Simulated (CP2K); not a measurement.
# UHSE06/DZVP-MOLOPT-PBE0-GTH (core potential, admm exchange BECKE88X, admm type ADMMS, ngrids 5) run of C2H5S (SMILES CC[S])

What is the energy change on altering one bond length of C2H5S at UHSE06/DZVP-MOLOPT-PBE0-GTH (core potential, admm exchange BECKE88X, admm type ADMMS, ngrids 5)? 

Program for the calculation: CP2K 2026.2.

## 1. Starting point

C2H5S has 8 atoms, charge 0, and is taken as a doublet. SMILES: `CC[S]`. The coordinates come from a GFN2-xTB relaxation.

Bond lengths: C1–C2 1.519 Å, C2–S3 1.802 Å, C1–H4 1.088 Å, C1–H5 1.088 Å, C1–H6 1.088 Å, C2–H7 1.091 Å, C2–H8 1.091 Å. Some angles: C1–C2–S3 112.1°, C1–C2–H7 111.1°, C1–C2–H8 111.1°, S3–C2–H7 106.8°, S3–C2–H8 106.8°, C2–C1–H4 109.8°, C2–C1–H5 110.5°, C2–C1–H6 110.5°, H7–C2–H8 108.8°, H4–C1–H5 108.8°.

## 2. Energy and gradient at UHSE06/DZVP-MOLOPT-PBE0-GTH (core potential, admm exchange BECKE88X, admm type ADMMS, ngrids 5)

The input, molecule.xyz:

```xyz
8

C     -0.454120     0.587290    -0.313400
C      0.286830    -0.618860     0.238790
S      1.889750    -0.172280     0.929810
H     -1.413810     0.275670    -0.720710
H      0.124670     1.060280    -1.103420
H     -0.628190     1.319100     0.472140
H      0.475310    -1.356120    -0.543660
H     -0.280430    -1.095080     1.040460
```

The input, gas.inp:

```
&GLOBAL
  PROJECT gas
  RUN_TYPE ENERGY_FORCE
  PRINT_LEVEL MEDIUM
&END GLOBAL
&FORCE_EVAL
  METHOD Quickstep
  &DFT
    BASIS_SET_FILE_NAME BASIS_MOLOPT_UZH
    BASIS_SET_FILE_NAME BASIS_ADMM
    POTENTIAL_FILE_NAME POTENTIAL_UZH
    MULTIPLICITY 2
    UKS T
    &QS
      METHOD GPW
      EPS_DEFAULT 1.0E-10
    &END QS
    &MGRID
      CUTOFF 280
      REL_CUTOFF 40
      NGRIDS 5
    &END MGRID
    &POISSON
      PERIODIC NONE
      POISSON_SOLVER MULTIPOLE
    &END POISSON
    ! SCF settings
    &SCF
      SCF_GUESS ATOMIC
      EPS_SCF 5.0E-07
      MAX_SCF 40
      &OT
        MINIMIZER DIIS
        PRECONDITIONER FULL_ALL
      &END OT
      &OUTER_SCF
        EPS_SCF 5.0E-07
        MAX_SCF 5
      &END OUTER_SCF
    &END SCF
    &XC
      &XC_FUNCTIONAL
        &HYB_GGA_XC_HSE06
        &END HYB_GGA_XC_HSE06
      &END XC_FUNCTIONAL
      ! exact exchange
      &HF
        FRACTION 0.25
        &SCREENING
          EPS_SCHWARZ 1.0E-09
        &END SCREENING
        &INTERACTION_POTENTIAL
          POTENTIAL_TYPE SHORTRANGE
          OMEGA 0.11
        &END INTERACTION_POTENTIAL
        &MEMORY
          MAX_MEMORY 1050
        &END MEMORY
      &END HF
    &END XC
    &AUXILIARY_DENSITY_MATRIX_METHOD
      ADMM_TYPE ADMMS
      EXCH_CORRECTION_FUNC BECKE88X
    &END AUXILIARY_DENSITY_MATRIX_METHOD
    ! extra output
    &PRINT
      &MOMENTS
        PERIODIC F
        REFERENCE COM
        MAX_MOMENT 1
      &END MOMENTS
      &MO_CUBES
        NLUMO 1
        NHOMO -1
        WRITE_CUBE F
      &END MO_CUBES
      &HIRSHFELD OFF
      &END HIRSHFELD
    &END PRINT
  &END DFT
  &SUBSYS
    &CELL
      ABC 10.3 9.7 9.1
      PERIODIC NONE
    &END CELL
    &TOPOLOGY
      COORD_FILE_NAME molecule.xyz
      COORD_FILE_FORMAT XYZ
      &CENTER_COORDINATES
      &END CENTER_COORDINATES
    &END TOPOLOGY
    &KIND C
      BASIS_SET ORB DZVP-MOLOPT-PBE0-GTH-q4
      BASIS_SET AUX_FIT cpFIT3
      POTENTIAL GTH-PBE0-q4
    &END KIND
    &KIND S
      BASIS_SET ORB DZVP-MOLOPT-PBE0-GTH-q6
      BASIS_SET AUX_FIT cpFIT3
      POTENTIAL GTH-PBE0-q6
    &END KIND
    &KIND H
      BASIS_SET ORB DZVP-MOLOPT-PBE0-GTH-q1
      BASIS_SET AUX_FIT cpFIT3
      POTENTIAL GTH-PBE0-q1
    &END KIND
  &END SUBSYS
  &PRINT
    &FORCES ON
    &END FORCES
  &END PRINT
&END FORCE_EVAL
```

On the command line:

```
$ OMP_NUM_THREADS=1 cp2k.psmp -i gas.inp > gas.out 2>&1
```

The program printed:

```text
CP2K| version string:                                       CP2K version 2026.2
[...]
 GLOBAL| Method name                                                        CP2K
[...]
 GLOBAL| Run type                                                   ENERGY_FORCE
[...]
 DFT| Spin unrestricted (spin-polarized) Kohn-Sham calculation               UKS
 DFT| Multiplicity                                                             2
[...]
 DFT| Charge                                                                   0
[...]
 FUNCTIONAL| HYB_GGA_XC_HSE06:
[...]
 QS| Method:                                                                 GPW
[...]
 QS| Density cutoff [a.u.]:                                                140.0
[...]
 QS| Relative density cutoff [a.u.]:                                        20.0
[...]
                             - Atoms:                                          8
[...]
                             - Spherical basis functions:                     64
[...]
 Number of electrons:                                                         10
[...]
     1 OT DIIS     0.15E+00    4.4     0.10263830       -22.6121160375 -2.26E+01
[...]
    13 OT DIIS     0.15E+00    3.8     0.00000035       -24.5276651972  1.01E-09
  *** SCF run converged in    13 steps ***
[...]
  Overlap energy of the core charge distribution:               0.00000182199277
  Self energy of the core charge distribution:                -57.51224689768708
  Core Hamiltonian energy:                                     16.23661069112746
  Hartree energy:                                              24.26825830278037
  Exchange-correlation energy:                                 -6.08525840656098
  Hartree-Fock Exchange energy:                                -1.43503070884499
  Total energy:                                               -24.52766519719245
[...]
                     Mulliken Population Analysis
 #  Atom  Element  Kind  Atomic population (alpha,beta) Net charge  Spin moment
       1     C        1         2.060948     2.060836    -0.121784     0.000111
       2     C        1         2.015113     2.051175    -0.066289    -0.036062
       3     S        2         3.527370     2.544423    -0.071793     0.982947
       4     H        3         0.477557     0.478678     0.043764    -0.001121
       5     H        3         0.474663     0.474396     0.050941     0.000267
       6     H        3         0.474721     0.474457     0.050822     0.000264
       7     H        3         0.484857     0.457880     0.057263     0.026978
       8     H        3         0.484770     0.458155     0.057075     0.026616
 # Total charge and spin       10.000000     9.000000    -0.000000     1.000000
[...]
  Dipole moment [Debye]
    X= -0.1592558E+01 Y= -0.2907714E+00 Z= -0.7159722E+00  Total=      1.7701426
[...]
 HOMO - LUMO gap [eV] :    2.026030
[...]
 ENERGY| Total FORCE_EVAL ( QS ) energy [hartree]            -24.527665195413761
 FORCES| Atomic forces [hartree/bohr]
 FORCES|   Atom     x               y               z               |f|
 FORCES|      1  6.89387706E-04 -5.51942214E-03  1.07260771E-03   5.66478274E-03
 FORCES|      2  3.04224884E-03  1.32479086E-02 -3.35238365E-04   1.35968653E-02
 FORCES|      3  1.11641513E-03 -3.36612805E-03  1.11577572E-03   3.71781605E-03
 FORCES|      4 -3.38585566E-03  1.26750002E-03 -1.77784364E-03   4.02880911E-03
 FORCES|      5 -4.57957237E-04  1.34779385E-03 -6.17872155E-04   1.55178578E-03
 FORCES|      6 -6.14072406E-04  1.33310175E-03 -3.56189619E-04   1.51033647E-03
 FORCES|      7 -9.59443242E-04 -3.75381835E-03  2.32600512E-03   4.51906886E-03
 FORCES|      8  6.15218844E-04 -4.39423464E-03 -1.18957415E-03   4.59378699E-03
 FORCES| Sum     4.59419733E-05  1.62701047E-04  2.37670620E-04
 FORCES| Total atomic force                                       2.91666967E-04
[...]
```

Run time: 3.6 min. Hardware: 1 thread of Intel Xeon 6975P-C (Granite Rapids), shared host; peak memory 0.81 GiB.

## 3. The distorted shape

The input, molecule.xyz:

```xyz
8

C     -0.419313     0.440958    -0.470475
C      0.321637    -0.765192     0.081715
S      1.924557    -0.318612     0.772735
H     -1.379003     0.129338    -0.877785
H      0.159477     0.913948    -1.260495
H     -0.628190     1.319100     0.472140
H      0.510117    -1.502452    -0.700735
H     -0.245623    -1.241412     0.883385
```

The input, calc.inp:

```
&GLOBAL
   PROJECT_NAME calc
   RUN_TYPE ENERGY_FORCE
   PRINT_LEVEL MEDIUM
&END GLOBAL

&FORCE_EVAL
   METHOD QS
   &DFT
      BASIS_SET_FILE_NAME BASIS_MOLOPT_UZH
      BASIS_SET_FILE_NAME BASIS_ADMM
      POTENTIAL_FILE_NAME POTENTIAL_UZH
      CHARGE 0
      MULTIPLICITY 2
      SPIN_POLARIZED T
      &QS
         METHOD GPW
         EPS_DEFAULT 1.0E-10
      &END QS
      &MGRID
         CUTOFF 280
         REL_CUTOFF 40
         NGRIDS 5
      &END MGRID
      &POISSON
         PERIODIC NONE
         POISSON_SOLVER MULTIPOLE
      &END POISSON
      &SCF
         SCF_GUESS ATOMIC
         EPS_SCF 5.0E-07
         MAX_SCF 40
         &OT ON
            MINIMIZER DIIS
            PRECONDITIONER FULL_ALL
         &END OT
         &OUTER_SCF
            EPS_SCF 5.0E-07
            MAX_SCF 5
         &END OUTER_SCF
      &END SCF
      &XC
         &XC_FUNCTIONAL
            &HYB_GGA_XC_HSE06
            &END HYB_GGA_XC_HSE06
         &END XC_FUNCTIONAL
         &HF
            FRACTION 0.25
            &SCREENING
               EPS_SCHWARZ 1.0E-09
               SCREEN_ON_INITIAL_P F
            &END SCREENING
            &INTERACTION_POTENTIAL
               POTENTIAL_TYPE SHORTRANGE
               OMEGA 0.11
            &END INTERACTION_POTENTIAL
            &MEMORY
               MAX_MEMORY 1050
            &END MEMORY
         &END HF
      &END XC
      &AUXILIARY_DENSITY_MATRIX_METHOD
         ADMM_TYPE ADMMS
         EXCH_CORRECTION_FUNC BECKE88X
      &END AUXILIARY_DENSITY_MATRIX_METHOD
      &PRINT
         &MOMENTS
            PERIODIC F
            REFERENCE COM
            MAX_MOMENT 1
         &END MOMENTS
         &MO_CUBES
            NLUMO 1
            NHOMO -1
            WRITE_CUBE F
         &END MO_CUBES
         &HIRSHFELD OFF
         &END HIRSHFELD
      &END PRINT
   &END DFT
   &SUBSYS
      &CELL
         ABC [angstrom] 10.3 9.8 9.1
         PERIODIC NONE
      &END CELL
      &TOPOLOGY
         COORD_FILE_NAME molecule.xyz
         COORD_FILE_FORMAT XYZ
         &CENTER_COORDINATES
         &END CENTER_COORDINATES
      &END TOPOLOGY
      &KIND C
         BASIS_SET ORB DZVP-MOLOPT-PBE0-GTH-q4
         BASIS_SET AUX_FIT cpFIT3
         POTENTIAL GTH-PBE0-q4
      &END KIND
      &KIND S
         BASIS_SET ORB DZVP-MOLOPT-PBE0-GTH-q6
         BASIS_SET AUX_FIT cpFIT3
         POTENTIAL GTH-PBE0-q6
      &END KIND
      &KIND H
         BASIS_SET ORB DZVP-MOLOPT-PBE0-GTH-q1
         BASIS_SET AUX_FIT cpFIT3
         POTENTIAL GTH-PBE0-q1
      &END KIND
   &END SUBSYS
   &PRINT
      &FORCES ON
      &END FORCES
   &END PRINT
&END FORCE_EVAL
```

On the command line:

```
$ OMP_NUM_THREADS=1 cp2k.psmp calc.inp > calc.out
```

The program printed, cut to the lines that bear on the results:

```text
CP2K| version string:                                       CP2K version 2026.2
[...]
 GLOBAL| Method name                                                        CP2K
[...]
 GLOBAL| Run type                                                   ENERGY_FORCE
[...]
 DFT| Spin unrestricted (spin-polarized) Kohn-Sham calculation               UKS
 DFT| Multiplicity                                                             2
[...]
 DFT| Charge                                                                   0
[...]
 FUNCTIONAL| HYB_GGA_XC_HSE06:
[...]
 QS| Method:                                                                 GPW
[...]
 QS| Density cutoff [a.u.]:                                                140.0
[...]
 QS| Relative density cutoff [a.u.]:                                        20.0
[...]
                             - Atoms:                                          8
[...]
                             - Spherical basis functions:                     64
[...]
 Number of electrons:                                                         10
[...]
     1 OT DIIS     0.15E+00    4.2     0.10897647       -22.5622589888 -2.26E+01
[...]
    10 OT DIIS     0.15E+00    3.9     0.00000037       -24.5076402809 -2.51E-09
  *** SCF run converged in    10 steps ***
[...]
  Overlap energy of the core charge distribution:               0.00000144584901
  Self energy of the core charge distribution:                -57.51224689768708
  Core Hamiltonian energy:                                     16.05707235073226
  Hartree energy:                                              24.40287150238009
  Exchange-correlation energy:                                 -6.03711308951032
  Hartree-Fock Exchange energy:                                -1.41822559261982
  Total energy:                                               -24.50764028085585
[...]
                     Mulliken Population Analysis
 #  Atom  Element  Kind  Atomic population (alpha,beta) Net charge  Spin moment
       1     C        1         2.094041     2.093745    -0.187786     0.000296
       2     C        1         2.009680     2.045537    -0.055217    -0.035857
       3     S        2         3.526518     2.542924    -0.069442     0.983593
[...]
  Dipole moment [Debye]
    X= -0.1549460E+01 Y= -0.3474752E+00 Z= -0.7283153E+00  Total=      1.7469997
[...]
 HOMO - LUMO gap [eV] :    2.023433
[...]
 ENERGY| Total FORCE_EVAL ( QS ) energy [hartree]            -24.507640280639688
[...]
```

Run time: 3.2 min. Hardware: 1 thread of Intel Xeon 6975P-C (Granite Rapids), shared host; peak memory 0.81 GiB.

## 4. Outcome

At UHSE06/DZVP-MOLOPT-PBE0-GTH (core potential, admm exchange BECKE88X, admm type ADMMS, ngrids 5):

```
                                                         quantity         value
                                        first shape: total energy  -24.52767 Eh
                                       first shape: dipole moment        1.77 D
                  first shape: HOMO energy (highest over α and β)      -6.04 eV
                   first shape: LUMO energy (lowest over α and β)      -4.01 eV
                                                first shape: ⟨S²⟩         0.755
                            first shape: largest force on an atom    0.699 eV/Å
                                    distorted shape: total energy  -24.50764 Eh
                                   distorted shape: dipole moment        1.75 D
              distorted shape: HOMO energy (highest over α and β)      -6.04 eV
               distorted shape: LUMO energy (lowest over α and β)      -4.02 eV
                                            distorted shape: ⟨S²⟩         0.755
                        distorted shape: largest force on an atom    4.158 eV/Å
energy change with the C1–H6 bond stretched from 1.088 to 1.305 Å      0.545 eV
```

With the C1–H6 bond stretched from 1.088 to 1.305 Å the energy rises by 0.54 eV (12.6 kcal/mol). The first shape isn't relaxed at this level, so the change isn't measured from a minimum. The largest force (first shape) is 0.70 eV/Å: the shape isn't a stationary point for this species at this level.
